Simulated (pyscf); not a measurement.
Optimised with ωB97X-D3(BJ)/def2-SVP in PySCF. MP2 and CC: frozen core, UHF for open shells. ΔMP2 is the change of the MP2 total energy from the triple- to the quadruple-zeta basis.

Question: H₃C–CH₂–SiH₃ → SiH₄ + H₂C=CH₂
Surface: singlet. Broken: C–Si, C–H. Formed: H–Si. Give ΔE‡ and ΔE from CCSD(T)/def2-TZVPP + ΔMP2(QZVPP), relative to the reactant's lowest minimum found.

Answer: ΔE‡ = 83.6 kcal/mol, ΔE = +32.0 kcal/mol. Zero-point energy shifts the barrier by -2.8 kcal/mol. It is an elimination, with an imaginary mode of 1126i cm⁻¹. On the reactant side the descent stopped before it reached the staggered minimum, the molecule's only distinct conformer. H₃C–CH₂–SiH₃ lies 12.8 kcal/mol over its isomer H₃C–SiH₂–CH₃, and others may lie lower still (electronic energy, ωB97M-D3(BJ)). This is the saddle that the search found; another between the same sides may lie lower. The CCSD(T) − MP2 part came from the unnamed code, without density fitting, on the same reference.
